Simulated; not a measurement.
hydrogen fluoride, charge -1, doublet, at the geometry of the source list (a state made from the parent by changing its charge; the spin is typed, not shown lowest) (a gas-phase anion, which may not be bound at this level). Base run: PBE0/STO-3G.

Here is a job for the program.
Input:
```yaml
crystal:
  periodic: [false, false, false]
  atoms:
    - {symbol: F, position_ang: [0.46630000, 0.00000000, 0.00000000]}
    - {symbol: H, position_ang: [-0.46630000, 0.00000000, 0.00000000]}
basis:
  gaussian:
    orbitals: STO-3G
hamiltonian:
  xc: pbe0
total_charge: -1
magnetization: {spin_polarized: true, initial_magnetization: 1}
```

Variants of this job, named by their change:

```json
[
 {"change": "base", "basis functions": "6", "E (Eh)": "-98.25625"},
 {"change": "basis = ANO-RCC-VDZP; relativity = spin-free X2C; nucleus = Gaussian", "basis functions": "19", "E (Eh)": "-100.41120"},
 {"change": "basis = ANO-RCC-VDZP; relativity = spin-free X2C", "basis functions": "19", "E (Eh)": "-100.41123"},
 {"change": "basis = ANO-RCC-VDZP; relativity = none", "basis functions": "19", "E (Eh)": "-100.31200"},
 {"change": "basis = jorge-DZP-DKH; relativity = spin-free X2C", "basis functions": "20", "E (Eh)": "-100.31921"},
 {"change": "basis = jorge-DZP-DKH; relativity = spin-free X2C; nucleus = Gaussian", "basis functions": "20", "E (Eh)": "-100.31918"},
 {"change": "basis = jorge-DZP-DKH; relativity = none", "basis functions": "20", "E (Eh)": "-100.22578"},
 {"change": "basis = x2c-TZVPall; relativity = none", "basis functions": "37", "E (Eh)": "-100.28504"},
 {"change": "basis = x2c-TZVPall; relativity = spin-free X2C", "basis functions": "37", "E (Eh)": "-100.37882"},
 {"change": "basis = x2c-TZVPall; relativity = spin-free X2C; nucleus = Gaussian", "basis functions": "37", "E (Eh)": "-100.37880"}
]
```

Totals shift with the method and basis; they matter in differences.

The program warned in this series: the basis is contracted for relativity, which the run leaves out.

A gas-phase anion may not be bound at this level; its values then depend on the basis.

Basis sets contracted for a relativistic Hamiltonian are a mismatch without it, so the rows without relativity aren't non-relativistic limits. No row has spin-orbit coupling; sets with core potentials leave out the core electrons.
